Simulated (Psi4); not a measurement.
# AlNH2Cl (SMILES [NH2][Al][Cl]): UHSE06/aug-cc-pVDZ

Aim: the vertical doublet–quartet gap of AlNH2Cl at UHSE06/aug-cc-pVDZ, from 2 runs. 

The results are computed with Psi4 1.11.

2 further runs of the same task are left out: 2 set aside as unsound or not needed.

## (1) The system as given

The species is AlNH2Cl (5 atoms), meant as a doublet with charge 0. As SMILES, `[NH2][Al][Cl]`. Geometry: relaxed at PBE0-D4/def2-TZVP. This is one conformer, not always the lowest.

Bond lengths: N1–Al2 1.765 Å, Al2–Cl3 2.116 Å, N1–H4 1.007 Å, N1–H5 1.009 Å. Angles: N1–Al2–Cl3 116.7°, Al2–N1–H4 124.9°, Al2–N1–H5 124.1°, H4–N1–H5 111.0°.

## (2) Energy and gradient at UHSE06/aug-cc-pVDZ

Contents of alclh2n.xyz:

```xyz
5
AlClH2N
N     -0.549400     0.461700    -0.232000
Al     0.402600    -0.291600     1.049100
Cl     1.907000    -1.649700     0.440800
H     -1.293600     1.123300    -0.083500
H     -0.416600     0.282700    -1.215900
```

Contents of run_ase.py:

```python
import numpy as np
from ase.calculators.psi4 import Psi4
from ase.io import read

mol = read('alclh2n.xyz')
calc = Psi4(atoms=mol, method='hse06', basis='aug-cc-pVDZ', memory='2200MB', num_threads=1, charge=0, multiplicity=2, label='calc', reference='uks')
calc.psi4.set_options({'puream': True, 'e_convergence': 1e-09, 'd_convergence': 1e-08, 'scf_type': 'pk', 'dft_radial_points': 99, 'dft_spherical_points': 590, 'maxiter': 100})
mol.calc = calc

forces = mol.get_forces()
print(f'energy: {mol.get_potential_energy():.6f} eV')
print('forces / eV A^-1')
print(np.round(forces, 5))
```

Launch:

```console
python run_ase.py
```

calc.dat:

```text
[...]
  Running in c1 symmetry.
[...]
  Nuclear repulsion =  119.524169334353630
[...]
  Multiplicity = 2
[...]
  Nalpha       = 20
  Nbeta        = 19
[...]
    Number of basis functions: 95
[...]
   @UKS iter   1:  -757.96869963701033   -1.13410e-01   9.82982e-03 DIIS/ADIIS
[...]
   @UKS iter  14:  -758.37314431021389   -1.70530e-12   8.30386e-09 DIIS
[...]
   @S^2 Observed:                7.520948525E-01
[...]
    Orbital Energies [Eh]
    ---------------------
    Alpha Occupied:
       1A   -101.689179     2A    -56.201858     3A    -14.368054
       4A     -9.500007     5A     -7.229711     6A     -7.224994
       7A     -7.224733     8A     -4.207018     9A     -2.737790
      10A     -2.737319    11A     -2.734247    12A     -0.851765
      13A     -0.812467    14A     -0.491158    15A     -0.454267
      16A     -0.382845    17A     -0.327752    18A     -0.324453
      19A     -0.273069    20A     -0.214510
    Alpha Virtual:
      21A     -0.053990    22A     -0.019292    23A     -0.006527
      24A      0.006413    25A      0.019797    26A      0.031391
[...]
  @UKS Final Energy:  -758.37314431021389
   => Energetics <=
    Nuclear Repulsion Energy =            119.5241693343536298
    One-Electron Energy =               -1286.3533346943108882
    Two-Electron Energy =                 450.1148709370210099
    DFT Exchange-Correlation Energy =     -41.6588498872776114
    Empirical Dispersion Energy =           0.0000000000000000
    VV10 Nonlocal Energy =                  0.0000000000000000
    Total Energy =                       -758.3731443102137746
[...]
 Multipole Moments:
 ------------------------------------------------------------------------------------
     Multipole            Electronic (a.u.)      Nuclear  (a.u.)        Total (a.u.)
 ------------------------------------------------------------------------------------
 L = 1.  Multiply by 2.5417464519 to convert [e a0] to [Debye]
 Dipole X            :          3.0608910           -3.7462745           -0.6853835
 Dipole Y            :         -2.5194724            3.1189524            0.5994800
 Dipole Z            :          2.5859524           -2.6086102           -0.0226577
 Magnitude           :                                                    0.9108458
[...]
  -Total Gradient:
     Atom            X                  Y                   Z
    ------   -----------------  -----------------  -----------------
       1        0.004820904578    -0.003824933002     0.006281824843
       2        0.000489548675    -0.001244317109    -0.012837159091
       3       -0.007671897958     0.006925115013     0.003132995772
       4        0.002698862534    -0.002389885960    -0.000308330505
       5       -0.000348062886     0.000540610217     0.003687378973
[...]
```

On the terminal:

```text
energy: -20636.384380 eV
forces / eV A^-1
[[-0.2479   0.19669 -0.32302]
 [-0.02517  0.06399  0.66011]
 [ 0.3945  -0.3561  -0.16111]
 [-0.13878  0.12289  0.01585]
 [ 0.0179  -0.0278  -0.18961]]
```

Run time: 64 s. Hardware: 1 thread of Intel Xeon 6975P-C (Granite Rapids), shared host; peak memory 1.3 GiB.

## (3) The quartet: a single-point energy at UHSE06/aug-cc-pVDZ

Contents of alclh2n.dat:

```
memory 2200 mb

molecule {
  0 4
  N
  Al 1 R2
  Cl 2 R3 1 A3
  H 1 R4 2 A4 3 D4
  H 1 R5 4 A5 2 D5

  R2 = 1.764931
  R3 = 2.116054
  A3 = 116.66369
  R4 = 1.006777
  A4 = 124.89908
  D4 = 179.97292
  R5 = 1.008829
  A5 = 110.96273
  D5 = 179.98219
  symmetry c1
  no_reorient
  no_com
}

set {
  basis                aug-cc-pVDZ
  reference            uks
  puream               true
  e_convergence        1e-09
  d_convergence        1e-08
  scf_type             pk
  dft_radial_points    99
  dft_spherical_points 590
  maxiter              100
}

e, wfn = energy('hse06', return_wfn=True)
```

Launch:

```console
psi4 -i alclh2n.dat -o alclh2n.out -n 1
```

alclh2n.out:

```text
[...]
  Running in c1 symmetry.
[...]
  Nuclear repulsion =  119.524170795089432
[...]
  Multiplicity = 4
[...]
  Nalpha       = 21
  Nbeta        = 18
[...]
    Number of basis functions: 95
[...]
   @UKS iter   1:  -757.66212219684007    1.93168e-01   1.01851e-02 DIIS/ADIIS
[...]
   @UKS iter  16:  -758.18628109128372   -1.36424e-12   2.75968e-09 DIIS
[...]
   @S^2 Observed:                3.754852767E+00
[...]
    Orbital Energies [Eh]
    ---------------------
    Alpha Occupied:
       1A   -101.680652     2A    -56.172601     3A    -14.531814
       4A     -9.490992     5A     -7.220163     6A     -7.217129
       7A     -7.215763     8A     -4.182997     9A     -2.713870
      10A     -2.712498    11A     -2.711800    12A     -1.011292
      13A     -0.803784    14A     -0.621803    15A     -0.557246
      16A     -0.467038    17A     -0.384493    18A     -0.319444
      19A     -0.316308    20A     -0.208552    21A     -0.097472
    Alpha Virtual:
      22A     -0.058642    23A     -0.017034    24A     -0.001778
      25A      0.005498    26A      0.013536    27A      0.021920
[...]
  @UKS Final Energy:  -758.18628109128372
   => Energetics <=
    Nuclear Repulsion Energy =            119.5241707950894323
    One-Electron Energy =               -1285.4185283108938620
    Two-Electron Energy =                 449.3371131665153371
    DFT Exchange-Correlation Energy =     -41.6290367419946961
    Empirical Dispersion Energy =           0.0000000000000000
    VV10 Nonlocal Energy =                  0.0000000000000000
    Total Energy =                       -758.1862810912837176
[...]
 Multipole Moments:
 ------------------------------------------------------------------------------------
     Multipole            Electronic (a.u.)      Nuclear  (a.u.)        Total (a.u.)
 ------------------------------------------------------------------------------------
 L = 1.  Multiply by 2.5417464519 to convert [e a0] to [Debye]
 Dipole X            :          0.0001474           -0.0002703           -0.0001229
 Dipole Y            :         -1.4177534            1.7471644            0.3294109
 Dipole Z            :          2.7289340           -5.2454450           -2.5165110
 Magnitude           :                                                    2.5379794
[...]
```

It took 42 s on 1 thread of Intel Xeon 6975P-C (Granite Rapids), shared host; peak memory 1.3 GiB.

## (4) Outcome

Level: UHSE06/aug-cc-pVDZ.

| quantity | value |
| --- | --- |
| doublet: total energy | -758.37314 Eh |
| doublet: dipole moment | 2.32 D |
| doublet: HOMO energy (highest over α and β) | -5.84 eV |
| doublet: LUMO energy (lowest over α and β) | -3.10 eV |
| doublet: ⟨S²⟩ | 0.752 |
| doublet: largest force on an atom | 0.664 eV/Å |
| quartet: total energy | -758.18628 Eh |
| quartet: dipole moment | 6.45 D |
| quartet: HOMO energy (highest over α and β) | -2.65 eV |
| quartet: ⟨S²⟩ | 3.755 |
| vertical energy of the quartet above the doublet | 5.085 eV |

What this shows: At this shape the quartet lies 5.08 eV (491 kJ/mol) above the doublet. The largest force (doublet) is 0.66 eV/Å: the shape isn't a stationary point for this species at this level.
